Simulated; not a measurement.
`BS[SiH3]`. The species carries charge 0 and has multiplicity 1.

```xyz
8

B     0.255    1.682    0.137
S    -0.993    0.577    0.748
Si   -0.256   -1.278   -0.064
H     1.167    1.286   -0.525
H     0.139    2.834    0.419
H     1.098   -1.560    0.470
H    -0.210   -1.199   -1.544
H    -1.200   -2.342    0.358
```

Question: What are the harmonic wavenumbers in cm⁻¹ at PBE0-D4/def2-TZVP (finite differences of forces, unscaled)? (Estimate.)

Answer: The calculation gave: 74, 177, 361, 498, 623, 627, 805, 832, 920, 940, 943, 945, 1204, 2236, 2250, 2251, 2591, 2694.

Question: Is this a minimum?

Answer: Yes, all 18 modes are real.

Question: Give the ideal-gas thermochemistry at 298.15 K and 1 bar (rigid rotor, harmonic oscillator; point group Cs, symmetry number 1).

Answer: Zero-point energy 125.4 kJ/mol; H(298) − E = 142.2 kJ/mol; entropy 307.6 J/(mol·K), of which translation 162.9, rotation 103.2, vibration 41.5; G(298) − E = 50.5 kJ/mol. Modes under 100 cm⁻¹ are hindered rotations or soft bends, so the harmonic entropy is rough.

Question: Rotational constants (cm⁻¹)?

Answer: 0.521, 0.1485, 0.1205.

Wall times of runs on this molecule (8 atoms): PBE0-D4/def2-TZVP relaxation, 27 s; PBE0-D4/def2-TZVP vibrational analysis, 72 s. They ran on 2 threads of Arm Neoverse V1. The hosts were shared, so the times are rough. The program was a development build.
